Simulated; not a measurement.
Work function of relaxed, unreconstructed slabs of hcp Tl (eV), each level at its own lattice constant. The (10-10) face has two terminations: the LDA and PBE slabs end with the wide layer spacing outermost, the PBEsol slab with the narrow one, so its value in that row is for a different surface.

```tsv
face	atoms in the slab	LDA	PBE	PBEsol
(0001)	6	?	3.60	3.75
(10-10)	8 (LDA: 10)	4.03	3.48	3.67
(11-20)	16	3.98	3.57	3.71
```

**Question.** Estimate the withheld value from the difference of LDA and PBE on the other faces.

**Answer.** Differences: (10-10) 0.55, (11-20) 0.41; mean 0.48. For the (0001) face: 3.60 + (0.48) = 4.08 eV. The run gives 4.01 eV. The (10-10) difference also holds the change from 8 to 10 layers, so it isn't the functional's effect alone; the (11-20) slabs have equal numbers of atoms.

Levels without +SOC have no spin–orbit coupling.

The program's density-functional and Hartree–Fock values are scalar-relativistic unless marked +SOC, with PAW data made under PBE.

The program is an electronic-structure code.
